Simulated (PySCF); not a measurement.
Species: C₄H₅Cl.
Z-matrix (Å and degrees, PBE0-D3(BJ)/def2-SVP geometry), rows numbered from 1:
```
Cl
C   1  1.7319
C   2  1.3196  1  122.73
C   3  1.4574  2  149.06  1    -0.19
C   3  1.4630  2  147.99  1  -179.97
H   2  1.0922  1  113.82  3   179.94
H   4  1.0957  3  118.34  5  -107.49
H   4  1.0957  3  118.30  5   107.49
H   5  1.0957  3  118.52  4   107.10
H   5  1.0957  3  118.56  4  -107.13
```

Level of theory: MP2 and CCSD/aug-cc-pVDZ in PySCF, restricted Hartree–Fock reference, 9 core orbitals frozen, non-relativistic, gas phase, PBE0-D3(BJ)/def2-SVP geometry.

E(HF) = -613.82796 Eh.

Question: How large is the problem?

Answer: 164 basis functions and 46 electrons; 9 orbitals frozen, which leaves o = 14 correlated occupied and v = 141 virtual orbitals. That is o·v = 1974 singles and o·v(o·v + 1)/2 = 1949325 distinct closed-shell doubles amplitudes before symmetry; the costliest CCSD step grows as o²v⁴ = 7.7 × 10^10.

Question: What are the MP2 and CCSD correlation energies?

Answer: MP2 -0.7015 Eh and CCSD -0.7477 Eh, which gives totals of -614.52946 and -614.57571 Eh. That is 0.727 eV for each correlated electron at CCSD (1963 kJ/mol in all, 0.122 % of the total energy); MP2 gives 93.8 % of the CCSD value.

Question: What is the T1 diagnostic?

Answer: 0.0107, below the customary warning level of 0.02. It is the norm of the spatial-orbital singles amplitudes over the root of the number of correlated electrons, so the norm is 0.057.

Question: How does correlation change the dipole moment?

Answer: HF gives 2.29 D and CCSD (unrelaxed density) 1.97 D, a change of -0.32 D.

Connected triples and the basis-set limit are missing.

The job also held the EOM ionisation roots. The run took 1.9 min wall on an x86-64 server with one thread, no GPU, on a shared host.
